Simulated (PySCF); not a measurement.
## How the method moves the gas-phase deprotonation enthalpies of isopropylamine

Structure: `CC(C)N` (C3H9N). Coordinates in Å; atoms count from 1 in this order:
```
C    -0.6540    1.1728    0.3712
C    -0.0507   -0.0198   -0.3552
C     1.3351   -0.3561    0.1746
N    -0.9214   -1.1744   -0.1882
H    -0.0210    2.0657    0.2567
H    -0.7613    0.9526    1.4450
H    -1.6523    1.4191   -0.0253
H     0.0620    0.2644   -1.4250
H     1.7661   -1.2203   -0.3563
H     1.2847   -0.6081    1.2455
H     2.0243    0.4919    0.0444
H    -0.5603   -1.9895   -0.6781
H    -1.8570   -0.9918   -0.5431
```

All levels share the PBE0-D3(BJ)/ma-def2-SVP structures and the PBE0-D3(BJ)/ma-def2-SVP thermal terms; only the single-point energies (PySCF) change. Values are gas-phase deprotonation enthalpies (298 K, kJ/mol).

At LDA/ma-def2-TZVP (grid 4):
```tsv
quantity	value
N4	1603
C1	1657
C2	1664
```

Q: What does ωB97X-D3(BJ)/ma-def2-TZVP give?

A: N4: 1675 (change 72); C1: 1734 (change 77); C2: 1754 (change 90).

Known limits: the order of C1 and C2 is undecided: the gaps lie inside the method's error (some 20 kJ/mol, one structure a species); `C[C-](C)N` holds its electron weakly or not at all, so its value hangs on the basis.

Of two timed runs behind this (inputs of 13 atoms), the shorter took 95 s of wall time and the longer 14 min, on one thread of Intel Xeon Platinum 8488C. The hosts were shared with other jobs.
